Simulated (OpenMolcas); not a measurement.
# C2H5NO (Acetaldoxime), step by step

Aim: a series of 17 runs (HF/ANO-S-MB, CASSCF(2,2)/ANO-S-VDZ, MC-PDFT[ftBLYP](2,2)/ANO-S-VDZ, CASPT2(2,2)/ANO-S-VDZ, MC-PDFT[tOPBE](2,2)/ANO-S-VDZ, CASPT2[IPEA 0.5](2,2)/ANO-S-VDZ, SC-NEVPT2(2,2)/ANO-S-VDZ, MC-PDFT[ftPBE](2,2)/ANO-S-VDZ, and more) of C2H5NO. 

Program for the calculation: OpenMolcas 26.06.

1 further run of the same task is left out (it didn't finish).

## (1) The structure to begin with

C2H5NO has 9 atoms, charge 0, and is taken as a singlet. As SMILES, `C/C=N/O`. The shape is that of a PBE0-D4/def2-TZVP optimisation. This is one conformer, not always the lowest.

Bond lengths: C1–C2 1.484 Å, C2–N3 1.265 Å, N3–O4 1.386 Å, C1–H5 1.094 Å, C1–H6 1.090 Å, C1–H7 1.094 Å, C2–H8 1.092 Å, O4–H9 0.961 Å. Some angles: C1–C2–N3 120.1°, C2–N3–O4 111.8°, C1–C2–H8 119.8°, N3–C2–H8 120.1°, C2–C1–H5 110.7°, C2–C1–H6 110.4°, C2–C1–H7 110.7°, N3–O4–H9 102.9°, H5–C1–H6 109.0°, H5–C1–H7 107.0°.

## (2) The energy at HF/ANO-S-MB (run 1)

step1.input reads:

```
* C2H5NO Hartree-Fock
>>> EXPORT MOLCAS_PRINT=2

&GATEWAY
 Coord
 9
 angstrom
 C       -0.999280       0.587920       0.688160
 C       -0.158930      -0.219510      -0.230580
 N        1.101880      -0.122630      -0.187900
 O        1.712900      -0.949740      -1.116540
 H       -1.619700      -0.060530       1.313900
 H       -0.373670       1.207730       1.329990
 H       -1.679180       1.232480       0.123170
 H       -0.631750      -0.898110      -0.944170
 H        2.647720      -0.777630      -0.976020
 Basis=ANO-S-MB
 Group=NoSym

&SEWARD

&SCF
 PrOrbitals=1 1

&LOCALISATION
 Occupied
 Freeze
 Pipek-Mezey

&LOCALISATION
 FileOrb=$Project.LocOrb
 Virtual
 Pipek-Mezey
```

Run with:

```sh
export MOLCAS_MEM=1860
pymolcas step1.input > step1.log
```

What it wrote:

```text
--- Start Module: gateway ---
[...]
--- Stop Module: gateway /rc=_RC_ALL_IS_WELL_ ---
[...]
      Basis functions           25
[...]
       Convergence after  11 Iterations
[...]
::    Total SCF energy                               -207.5005667733
[...]
      Total spin, S                                     0.0000000000
[...]
      Total electronic charge=   32.000000
      Total            charge=   -0.000000
[...]
      Dipole Moment (debye):
      Origin of the operator (angstrom)=    0.4617   -0.1995   -0.2396
                   X=  3.2620E-02               Y=  8.4431E-02               Z=  9.0144E-02           Total=  1.2774E-01
      Quadrupole Moment (debye*angstrom):
[...]
--- Start Module: localisation ---
[...]
--- Stop Module: localisation /rc=_RC_ALL_IS_WELL_ ---
--- Start Module: localisation ---
[...]
--- Stop Module: localisation /rc=_RC_ALL_IS_WELL_ ---
[...]
```

It took 1.8 s on 1 thread of Arm Neoverse V2, shared host; peak memory 0.37 GiB.

## (3) A single-point energy at CASSCF(2,2)/ANO-S-VDZ (RICD fitting) (run 2)

step2.input reads:

```
&GATEWAY
 Coord
 9
 angstrom
 C       -0.999280       0.587920       0.688160
 C       -0.158930      -0.219510      -0.230580
 N        1.101880      -0.122630      -0.187900
 O        1.712900      -0.949740      -1.116540
 H       -1.619700      -0.060530       1.313900
 H       -0.373670       1.207730       1.329990
 H       -1.679180       1.232480       0.123170
 H       -0.631750      -0.898110      -0.944170
 H        2.647720      -0.777630      -0.976020
 Basis = ANO-S-MB
 Group = NoSym

&SEWARD

&RASSCF
 FileOrb = $CurrDir/step1.LocOrb
 Spin = 1
 Nactel = 2 0 0
 Inactive = 15
 Ras2 = 2
 OrbListing = Nothing
>>> COPY $Project.RunFile RUNFIL1
>>> COPY $Project.RasOrb INPORB

&GATEWAY
 Coord
 9
 angstrom
 C       -0.999280       0.587920       0.688160
 C       -0.158930      -0.219510      -0.230580
 N        1.101880      -0.122630      -0.187900
 O        1.712900      -0.949740      -1.116540
 H       -1.619700      -0.060530       1.313900
 H       -0.373670       1.207730       1.329990
 H       -1.679180       1.232480       0.123170
 H       -0.631750      -0.898110      -0.944170
 H        2.647720      -0.777630      -0.976020
 Basis = ANO-S-VDZ
 Group = NoSym
 RICD

&SEWARD
>>> COPY $Project.RunFile RUNFIL2

&EXPBAS

&RASSCF
 FileOrb = $Project.ExpOrb
 Spin = 1
 Nactel = 2 0 0
 Inactive = 15
 Ras2 = 2
 OrbListing = Few
 OrbAppear = Compact
```

Run with:

```sh
export MOLCAS_MEM=1860
pymolcas step2.input > step2.log
```

What it wrote:

```text
--- Start Module: gateway ---
[...]
      Basis functions           25
[...]
      Number of active orbitals                  2
[...]
      Spin quantum number                      0.0
[...]
      Active orbitals                            2
[...]
      Number of CSFs                             3
[...]
      Number of root(s) required                 1
[...]
      Convergence after  9 iterations
[...]
      printout of CI-coefficients larger than  0.05 for root  1
      energy=    -207.536765
      conf/sym  11     Coeff  Weight
             1  20   0.97327 0.94726
             3  02  -0.22966 0.05274
      Natural orbitals and occupation numbers for root  1
      sym 1:   1.894515   0.105485
      ************************************************************************************************************************
      *                                                    Final results                                                     *
[...]
::    RASSCF root number  1 Total energy:   -207.53676519
[...]
      Basis functions           46
[...]
      Convergence after 12 iterations
[...]
      Natural orbitals and occupation numbers for root  1
      sym 1:   1.896493   0.103507
      ************************************************************************************************************************
      *                                                    Final results                                                     *
[...]
::    RASSCF root number  1 Total energy:   -207.84774661
[...]
      Total electronic charge=   32.000000
      Total            charge=   -0.000000
[...]
      Dipole Moment (debye):
      Origin of the operator (angstrom)=    0.4617   -0.1995   -0.2396
                   X= -8.7389E-01               Y=  4.4849E-01               Z=  5.3046E-01           Total=  1.1163E+00
      Quadrupole Moment (debye*angstrom):
[...]
```

It took 3.6 s on 1 thread of Arm Neoverse V2, shared host; peak memory 0.37 GiB.

Runs 3 to 12 aren't shown in full; the table further down has their settings and results.

## (4) The distorted shape: a single-point energy at CASPT2[IPEA 0](2,2)/ANO-S-VDZ (RICD fitting, ipea shift 0 Eh, pt2 variant SS, real shift 0.1 Eh) (run 13)

step13.input reads:

```
* C2H5NO CASPT2

&GATEWAY
  Coord
  9
  angstrom
  C       -0.931321       0.523493       0.744633
  C       -0.090971      -0.283937      -0.174107
  N        1.169839      -0.187057      -0.131427
  O        1.780859      -1.014167      -1.060067
  H       -1.551741      -0.124957       1.370373
  H       -0.305711       1.143303       1.386463
  H       -1.679180       1.232480       0.123170
  H       -0.563791      -0.962537      -0.887697
  H        2.715679      -0.842057      -0.919547
  Basis = ANO-S-VDZ
  Group = NoSym
  RICD

&SEWARD

&RASSCF
  FileOrb = $CurrDir/step2.RasOrb
  Spin = 1
  Nactel = 2 0 0
  Inactive = 15
  Ras2 = 2
  OrbListing = Few
  OrbAppear = Compact

&CASPT2
  IPEA = 0
  Shift = 0.1
```

Run with:

```sh
export MOLCAS_MEM=1860
pymolcas step13.input > step13.log
```

What it wrote:

```text
--- Start Module: gateway ---
[...]
--- Stop Module: gateway /rc=_RC_ALL_IS_WELL_ ---
[...]
      Basis functions           46
[...]
--- Start Module: rasscf ---
[...]
      Number of active orbitals                  2
[...]
      Spin quantum number                      0.0
[...]
      Active orbitals                            2
[...]
      Number of CSFs                             3
[...]
      Number of root(s) required                 1
[...]
      Convergence after  8 iterations
[...]
      printout of CI-coefficients larger than  0.05 for root  1
      energy=    -207.840726
      conf/sym  11     Coeff  Weight
             1  20   0.97377 0.94823
             3  02  -0.22753 0.05177
      Natural orbitals and occupation numbers for root  1
      sym 1:   1.896464   0.103536
      ************************************************************************************************************************
      *                                                    Final results                                                     *
[...]
::    RASSCF root number  1 Total energy:   -207.84072614
[...]
      Total electronic charge=   32.000000
      Total            charge=   -0.000000
[...]
      Dipole Moment (debye):
      Origin of the operator (angstrom)=    0.5285   -0.2628   -0.1841
                   X= -7.7972E-01               Y=  3.7008E-01               Z=  5.5984E-01           Total=  1.0288E+00
      Quadrupole Moment (debye*angstrom):
[...]
--- Stop Module: rasscf /rc=_RC_ALL_IS_WELL_ ---
--- Start Module: caspt2 ---
[...]
      E2 (Variational):          -0.3507284265
      Total energy:            -208.1914545678
[...]
      Reference weight:           0.88798
[...]
::    CASPT2 Root  1     Total energy:   -208.19145457
[...]
--- Stop Module: caspt2 /rc=_RC_ALL_IS_WELL_ ---
[...]
```

Wall time 1.9 s (1 thread of Arm Neoverse V2, shared host); peak memory 0.085 GiB.

Runs 14 to 16 aren't shown in full; the table further down has their settings and results.

## (5) Energy and gradient at MC-PDFT[tPBE](2,2)/ANO-S-VDZ (RICD fitting) (run 17)

step17.inp reads:

```
&gateway
coord
9
angstrom
C       -0.999280       0.587920       0.688160
C       -0.158930      -0.219510      -0.230580
N        1.101880      -0.122630      -0.187900
O        1.712900      -0.949740      -1.116540
H       -1.619700      -0.060530       1.313900
H       -0.373670       1.207730       1.329990
H       -1.679180       1.232480       0.123170
H       -0.631750      -0.898110      -0.944170
H        2.647720      -0.777630      -0.976020
basis=ANO-S-VDZ
group=NoSym
ricd
&seward
&rasscf
fileorb=$CurrDir/step2.RasOrb
spin=1
nactel=2 0 0
inactive=15
ras2=2
orblisting=Few
orbappear=Compact
&mcpdft
ksdft=T:PBE
grad
&alaska
```

Run with:

```sh
export MOLCAS_MEM=1860
pymolcas step17.inp > step17.log
```

What it wrote:

```text
--- Start Module: gateway ---
[...]
--- Stop Module: gateway /rc=_RC_ALL_IS_WELL_ ---
[...]
      Basis functions           46
[...]
      Number of active orbitals                  2
[...]
      Spin quantum number                      0.0
[...]
      Active orbitals                            2
[...]
      Number of CSFs                             3
[...]
      Number of root(s) required                 1
[...]
      Convergence after  4 iterations
[...]
      printout of CI-coefficients larger than  0.05 for root  1
      energy=    -207.847747
      conf/sym  11     Coeff  Weight
             1  20   0.97378 0.94825
             3  02  -0.22749 0.05175
      Natural orbitals and occupation numbers for root  1
      sym 1:   1.896494   0.103506
      ************************************************************************************************************************
      *                                                    Final results                                                     *
[...]
::    RASSCF root number  1 Total energy:   -207.84774662
[...]
      Total electronic charge=   32.000000
      Total            charge=   -0.000000
[...]
::    MCPDFT root number  1 Total energy:   -208.83271259
[...]
--- Start Module: mclr ---
[...]
      Dipole Moment (debye):
      Origin of the operator (angstrom)=    0.4617   -0.1995   -0.2396
                   X= -8.7388E-01               Y=  4.4856E-01               Z=  5.3053E-01           Total=  1.1164E+00
      Quadrupole Moment (debye*angstrom):
[...]
--- Stop Module: mclr /rc=_RC_ALL_IS_WELL_ ---
--- Start Module: alaska ---
[...]
--- Stop Module: alaska /rc=_RC_ALL_IS_WELL_ ---
[...]
```

Run time: 6.9 s. Hardware: 1 thread of Arm Neoverse V2, shared host; peak memory 0.086 GiB.

## (6) All runs side by side

| run | level | task | imaginary shift | partner | energy (Eh) | dipole moment (D) of the reference | wall time |
| --- | --- | --- | --- | --- | --- | --- | --- |
| 1 | HF/ANO-S-MB | energy | – | base | -207.500567 | 0.13 | 1.8 s |
| 2 | CASSCF(2,2)/ANO-S-VDZ (RICD fitting) | energy | – | base | -207.847747 | 1.12 | 3.6 s |
| 3 | MC-PDFT[ftBLYP](2,2)/ANO-S-VDZ (RICD fitting) | energy | – | base | -209.095191 | 1.12 | 3.9 s |
| 4 | CASPT2(2,2)/ANO-S-VDZ (RICD fitting, fock type G1, ipea shift 0.25 Eh, pt2 variant SS) | energy | 0.2 | base | -208.195886 | 1.12 | 1.8 s |
| 5 | CASSCF(2,2)/ANO-S-VDZ (RICD fitting, population LoProp) | energy | – | base | -207.847747 | 1.12 | 1.8 s |
| 6 | CASSCF(2,2)/ANO-S-VDZ (RICD fitting) | optimise | – | base | -207.851148 | 1.21 | 9.3 s |
| 7 | MC-PDFT[tOPBE](2,2)/ANO-S-VDZ (RICD fitting) | energy | – | base | -208.985595 | 1.12 | 3.9 s |
| 8 | CASPT2[IPEA 0.5](2,2)/ANO-S-VDZ (RICD fitting, ipea shift 0.5 Eh, pt2 variant SS) | energy | 0.1 | base | -208.191243 | 1.12 | 1.8 s |
| 9 | CASPT2(2,2)/ANO-S-VDZ (RICD fitting, casscf thresholds set, ipea shift 0.25 Eh, pt2 variant SS, real shift 0.1 Eh) | energy | – | base | -208.192920 | 1.12 | 1.8 s |
| 10 | CASSCF(2,2)/ANO-S-VDZ (RICD fitting, root 1) | gradient | – | base | -207.847747 | 1.12 | 2 s |
| 11 | SC-NEVPT2(2,2)/ANO-S-VDZ (RICD fitting, pt2 variant SC-NEVPT2) | energy | – | base | -208.195974 | 1.12 | 1.7 s |
| 12 | MC-PDFT[ftPBE](2,2)/ANO-S-VDZ (RICD fitting) | energy | – | triplet | -208.737655 | 0.61 | 2.6 s |
| 13 | CASPT2[IPEA 0](2,2)/ANO-S-VDZ (RICD fitting, ipea shift 0 Eh, pt2 variant SS, real shift 0.1 Eh) | energy | – | C1–H7 1.20 Å | -208.191455 | 1.03 | 1.9 s |
| 14 | CASPT2[IPEA 0.5](2,2)/ANO-S-VDZ (RICD fitting, ipea shift 0.5 Eh, pt2 variant SS) | energy | 0.3 | base | -208.191158 | 1.12 | 1.8 s |
| 15 | MC-PDFT[tOPBE](2,2)/ANO-S-VDZ (RICD fitting) | scan | – | base | -208.985577 | – | 19 s |
| 16 | MC-PDFT[tOPBE](2,2)/ANO-S-VDZ (RICD fitting) | scan | – | base | -208.985577 | – | 19 s |
| 17 | MC-PDFT[tPBE](2,2)/ANO-S-VDZ (RICD fitting) | gradient | – | base | -208.832713 | 1.12 | 6.9 s |

## (7) Results

```
                                                            quantity          value
                  run 17, MC-PDFT[tPBE](2,2)/ANO-S-VDZ: total energy  -208.83271 Eh
run 17, MC-PDFT[tPBE](2,2)/ANO-S-VDZ: dipole moment (CASSCF density)         1.12 D
      run 17, MC-PDFT[tPBE](2,2)/ANO-S-VDZ: largest force on an atom     2.550 eV/Å
```

Over runs 1, 2, 5, 10 the dipole moment (its size) runs from 0.13 D (HF/ANO-S-MB) to 1.12 D (CASSCF(2,2)/ANO-S-VDZ). The two ends differ in method and basis. In run 1 the basis is minimal, so the values are rough. All runs together took 84 s, the longest 19 s.
